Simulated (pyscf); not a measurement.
S=SnH₂ (SMILES [S]=[SnH2]) + H₂ (SMILES [H][H]) → SnH₂ (SMILES [SnH2]) [singlet] + H₂S (SMILES S), a concerted two-bond exchange (singlet surface; S–Sn, H–H broken, H–S, H–S formed). Optimised with ωB97X-D3(BJ)/def2-SVP in PySCF. Energies in kcal/mol from the separated reactants.

AM1 to PM7: differences of heats of formation from MOPAC, which are fitted to 298 K values and so differ in kind from electronic energies by zero-point and thermal terms. 

In single points AM1 puts the saddle at -3.0 kcal/mol and the reaction energy at -25.8 kcal/mol. Should these be trusted to within a few kcal/mol? Compare with ωB97M-D3(BJ)/def2-TZVP.

ωB97M-D3(BJ)/def2-TZVP gives ΔE‡ = 43.8 kcal/mol and ΔE = -1.9 kcal/mol. AM1 lies 46.8 kcal/mol under it in the barrier and 24.0 kcal/mol under it in the reaction energy, so on this step it does not hold to within 3.0 kcal/mol. At AM1 this geometry lies under one side, so its ΔE‡ may be no barrier of that level. ωB97M-D3(BJ)/def2-TZVP has limits of its own. On the product side the descent ends in an adduct with a S–Sn contact, 15.5 kcal/mol under the separated species and 57.8 kcal/mol under the saddle at ωB97X-D3(BJ)/def2-TZVP. What is counted as broken (S–Sn) persists as a longer contact in the product adduct; parting that adduct is a step of its own. At ωB97X-D3(BJ)/def2-TZVP the barrier from the zero used here is 47.3 kcal/mol. S=SnH₂ lies 23.9 kcal/mol over its isomer HS–SnH: [singlet] (electronic energy, ωB97M-D3(BJ)/def2-TZVP). One saddle was located; it need not be the lowest between these sides. In the def2 sets elements past Kr carry core potentials, without spin-orbit coupling.
